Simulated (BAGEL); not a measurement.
# C3H7N (allylamine) at HF/3-21G (density fitting with qzvpp-jkfit)

Aim: the energy change on altering one bond length of C3H7N (allylamine) at HF/3-21G (density fitting with qzvpp-jkfit), from 2 runs. 

Program for the calculation: BAGEL 1.2.2.

## (1) The system as given

C3H7N has 11 atoms, charge 0, and is taken as a singlet. SMILES: `C=CCN`. The shape is that of a PBE0-D4/def2-TZVP optimisation. This is one conformer, not always the lowest.

Bond lengths: C1–C2 1.324 Å, C2–C3 1.493 Å, C3–N4 1.460 Å, C1–H5 1.084 Å, C1–H6 1.086 Å, C2–H7 1.090 Å, C3–H8 1.104 Å, C3–H9 1.094 Å, N4–H10 1.013 Å, N4–H11 1.013 Å. Some angles: C1–C2–C3 125.0°, C2–C3–N4 110.9°, C1–C2–H7 119.2°, C3–C2–H7 115.8°, C2–C1–H5 121.7°, C2–C1–H6 121.3°, C2–C3–H8 108.2°, C2–C3–H9 109.2°, N4–C3–H8 113.1°, N4–C3–H9 108.5°.

## (2) The energy at HF/3-21G (density fitting with qzvpp-jkfit)

input.json

```json
{ "bagel" : [

{
  "title" : "molecule",
  "basis" : "3-21g",
  "df_basis" : "qzvpp-jkfit",
  "angstrom" : "true",
  "geometry" : [
    { "atom" : "C", "xyz" : [      -1.453500,       1.148100,       0.066900 ] },
    { "atom" : "C", "xyz" : [      -0.784900,       0.007900,       0.141900 ] },
    { "atom" : "C", "xyz" : [       0.695900,      -0.109000,       0.287800 ] },
    { "atom" : "N", "xyz" : [       1.260500,      -0.926300,      -0.781800 ] },
    { "atom" : "H", "xyz" : [      -2.533800,       1.169900,      -0.018000 ] },
    { "atom" : "H", "xyz" : [      -0.941600,       2.105200,       0.088300 ] },
    { "atom" : "H", "xyz" : [      -1.333700,      -0.933200,       0.111900 ] },
    { "atom" : "H", "xyz" : [       0.913400,      -0.503600,       1.295300 ] },
    { "atom" : "H", "xyz" : [       1.142700,       0.887900,       0.235000 ] },
    { "atom" : "H", "xyz" : [       2.254700,      -1.053000,      -0.637100 ] },
    { "atom" : "H", "xyz" : [       0.845600,      -1.850900,      -0.769800 ] }
  ]
},

{ "title" : "hf" },

{ "title" : "print", "file" : "orbitals.molden", "orbitals" : "true" }

]}
```

Launch:

```sh
$ BAGEL_NUM_THREADS=1 BAGEL input.json > input.out
```

The program printed:

```text
* using 1 threads per process

  ===============================================================
  ===============================================================

  *** Geometry ***

  { "atom" : "C", "xyz" : [     -2.746717,      2.169595,      0.126423 ] },
  { "atom" : "C", "xyz" : [     -1.483246,      0.014929,      0.268152 ] },
  { "atom" : "C", "xyz" : [      1.315060,     -0.205980,      0.543863 ] },
  { "atom" : "N", "xyz" : [      2.382000,     -1.750453,     -1.477388 ] },
  { "atom" : "H", "xyz" : [     -4.788188,      2.210791,     -0.034015 ] },
  { "atom" : "H", "xyz" : [     -1.779366,      3.978251,      0.166863 ] },
  { "atom" : "H", "xyz" : [     -2.520328,     -1.763492,      0.211460 ] },
  { "atom" : "H", "xyz" : [      1.726076,     -0.951666,      2.447762 ] },
  { "atom" : "H", "xyz" : [      2.159390,      1.677888,      0.444086 ] },
  { "atom" : "H", "xyz" : [      4.260765,     -1.989882,     -1.203945 ] },
  { "atom" : "H", "xyz" : [      1.597952,     -3.497694,     -1.454711 ] },

  Number of auxiliary basis functions:      428

  Since a DF basis is specified, we compute 2- and 3-index integrals:
    o Being stored without compression. Storage requirement is 0.009 GB

  Number of basis functions:       50
  Number of electrons      :       32

    * METHOD: MOLECULE                             0.14

  *** RHF ***

  === Nuclear Repulsion ===
   118.0277622794

      * DIIS with orbital gradients will be used.

  === RHF iteration (3-21g) ===
      0       -171.02547272          0.02243937           0.02
      1       -171.11385319          0.00817314           0.02
      2       -171.12655384          0.00197698           0.02
      3       -171.12740871          0.00029230           0.02
      4       -171.12743883          0.00008747           0.02
      5       -171.12744442          0.00002168           0.02
      6       -171.12744486          0.00000582           0.02
      7       -171.12744488          0.00000157           0.02
      8       -171.12744488          0.00000052           0.02
      9       -171.12744488          0.00000018           0.02
     10       -171.12744488          0.00000008           0.02
     11       -171.12744488          0.00000002           0.02
     12       -171.12744488          0.00000000           0.02
    * SCF iteration converged.

    * Permanent dipole moment:
           (   -0.165789,     0.344485,    -0.585869) a.u.

    * METHOD: HF                                   0.36

    * METHOD: PRINT                                0.01

  ===============================================================
```

It took 0.62 s on 1 thread of Arm Neoverse V1, shared host; peak memory 0.083 GiB.

## (3) The distorted shape

job.json

```json
{ "bagel": [

{
  "title": "molecule",
  "basis": "3-21g",
  "df_basis": "qzvpp-jkfit",
  "angstrom": "true",
  "geometry": [
    { "atom": "C", "xyz": [      -0.913325,       1.137200,       0.109352 ] },
    { "atom": "C", "xyz": [      -0.244725,      -0.003000,       0.184352 ] },
    { "atom": "C", "xyz": [       1.236075,      -0.119900,       0.330252 ] },
    { "atom": "N", "xyz": [       1.800675,      -0.937200,      -0.739348 ] },
    { "atom": "H", "xyz": [      -2.533800,       1.169900,      -0.018000 ] },
    { "atom": "H", "xyz": [      -0.401425,       2.094300,       0.130752 ] },
    { "atom": "H", "xyz": [      -0.793525,      -0.944100,       0.154352 ] },
    { "atom": "H", "xyz": [       1.453575,      -0.514500,       1.337752 ] },
    { "atom": "H", "xyz": [       1.682875,       0.877000,       0.277452 ] },
    { "atom": "H", "xyz": [       2.794875,      -1.063900,      -0.594648 ] },
    { "atom": "H", "xyz": [       1.385775,      -1.861800,      -0.727348 ] }
  ]
},

{
  "title": "hf"
},

{
  "title": "print",
  "file": "orbitals.molden",
  "orbitals": "true"
}

]}
```

Launch:

```sh
$ BAGEL_NUM_THREADS=1 BAGEL job.json > job.out
```

The program printed:

```text
* using 1 threads per process

  ===============================================================
  ===============================================================

  *** Geometry ***

  { "atom" : "C", "xyz" : [     -1.725934,      2.148997,      0.206645 ] },
  { "atom" : "C", "xyz" : [     -0.462463,     -0.005669,      0.348375 ] },
  { "atom" : "C", "xyz" : [      2.335843,     -0.226578,      0.624086 ] },
  { "atom" : "N", "xyz" : [      3.402783,     -1.771051,     -1.397165 ] },
  { "atom" : "H", "xyz" : [     -4.788188,      2.210791,     -0.034015 ] },
  { "atom" : "H", "xyz" : [     -0.758583,      3.957653,      0.247085 ] },
  { "atom" : "H", "xyz" : [     -1.499545,     -1.784090,      0.291683 ] },
  { "atom" : "H", "xyz" : [      2.746859,     -0.972264,      2.527985 ] },
  { "atom" : "H", "xyz" : [      3.180173,      1.657290,      0.524308 ] },
  { "atom" : "H", "xyz" : [      5.281548,     -2.010480,     -1.123722 ] },
  { "atom" : "H", "xyz" : [      2.618735,     -3.518292,     -1.374489 ] },

  Number of auxiliary basis functions:      428

  Since a DF basis is specified, we compute 2- and 3-index integrals:
    o Being stored without compression. Storage requirement is 0.009 GB

  Number of basis functions:       50
  Number of electrons      :       32

    * METHOD: MOLECULE                             0.14

  *** RHF ***

  === Nuclear Repulsion ===
   116.4416695847

      * DIIS with orbital gradients will be used.

  === RHF iteration (3-21g) ===
      0       -170.93350534          0.02237122           0.02
      1       -171.02318380          0.00846884           0.02
      2       -171.03731635          0.00205351           0.02
      3       -171.03833930          0.00031592           0.02
      4       -171.03837506          0.00011647           0.02
      5       -171.03838288          0.00003677           0.02
      6       -171.03838360          0.00001528           0.02
      7       -171.03838371          0.00000578           0.02
      8       -171.03838372          0.00000078           0.02
      9       -171.03838372          0.00000033           0.02
     10       -171.03838372          0.00000012           0.02
     11       -171.03838372          0.00000004           0.02
     12       -171.03838372          0.00000001           0.02
     13       -171.03838372          0.00000000           0.02
    * SCF iteration converged.

    * Permanent dipole moment:
           (   -0.394356,     0.393971,    -0.602757) a.u.

    * METHOD: HF                                   0.38

    * METHOD: PRINT                                0.01

  ===============================================================
```

Run time: 0.64 s. Hardware: 1 thread of Arm Neoverse V1, shared host; peak memory 0.083 GiB.

## (4) What came out

Level: HF/3-21G (density fitting with qzvpp-jkfit).

```
                                                         quantity          value
                                        first shape: total energy  -171.12744 Eh
                                       first shape: dipole moment         1.78 D
                                         first shape: HOMO energy       -9.78 eV
                                         first shape: LUMO energy        5.04 eV
                                       first shape: HOMO–LUMO gap       14.82 eV
                                    distorted shape: total energy  -171.03838 Eh
                                   distorted shape: dipole moment         2.09 D
                                     distorted shape: HOMO energy       -9.95 eV
                                     distorted shape: LUMO energy        4.53 eV
                                   distorted shape: HOMO–LUMO gap       14.48 eV
energy change with the C1–H5 bond stretched from 1.084 to 1.626 Å       2.423 eV
```

**Reading.** With the C1–H5 bond stretched from 1.084 to 1.626 Å the energy rises by 2.42 eV (234 kJ/mol). The first shape isn't relaxed at this level, so the change isn't measured from a minimum.
